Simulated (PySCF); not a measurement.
Mapped SMILES: `[CH3:1][CH:2]([CH3:3])[C:4]([NH2:5])=[O:6]`. Each H is labelled by its parent atom. Ha(N5) is cis to the C=O or C=S heteroatom; Hb(N5) is trans to the C=O or C=S heteroatom.

[PySCF 2.14: σ from GIAO-PBE0/pcSseg-1; coordinates at the GFN2-xTB level; no solvent; one averaged value for each set of equivalent atoms; no relativistic terms; one conformer]

Scale: ¹³C and ¹H against TMS; ¹⁵N against NH3; ¹⁷O against H2O (reference shieldings calculated alike).

```csv
atoms,nucleus,count,δ (ppm)
C2,¹³C,1,?
Ha(N5),¹H,1,4.46
H(C1)/H(C3),¹H,6,1.17
N5,¹⁵N,1,?
C1/C3,¹³C,2,21.9
C4,¹³C,1,?
H(C2),¹H,1,1.98
Hb(N5),¹H,1,4.70
O6,¹⁷O,1,404.2
```

Complete the table.

Answers


- C4: 177.4 ppm, amide carbonyl carbon; lone-pair donation from the attached heteroatom keeps it upfield of a ketone carbonyl
- C2: 38.0 ppm, sp3 CH α to a carbonyl; the adjacent C=O deshields it moderately
- N5: 113.6 ppm, amide-type nitrogen

The OH or NH signal is concentration- and solvent-dependent in practice; the value given is the gas-phase one. Rotation about the amide-type C–N bond is slow at room temperature, so the two groups on nitrogen are listed apart. Shifts are as computed. Against solution values, carbons near 30 ppm lie about +3 ppm off and those near 130 ppm about +5 ppm. Of 1211 compounds with measured shifts, 218 miss one by over three times the rms of a fit or turn the order of signals round; such compounds aren't used in these exercises. Hydrogen bonding in solution shields acid and N–H amide carbonyl oxygens by tens of ppm. Hydrogen bonding in solution deshields acid and N–H amide carbonyl carbons by as much as 10 ppm beyond these values. Unscaled 17O shifts of doubly bonded oxygen tend to come out too high, by tens of ppm or more. Experimental scales use liquid or dissolved standards, which lie at an offset from isolated NH3 (liquid NH3: subtract about 20 ppm) and H2O (liquid H2O: subtract about 36 ppm).

The PBE0/pcSseg-1 NMR shielding run behind this (15 atoms in its input) took 17 s of wall time on one thread (processor not recorded).
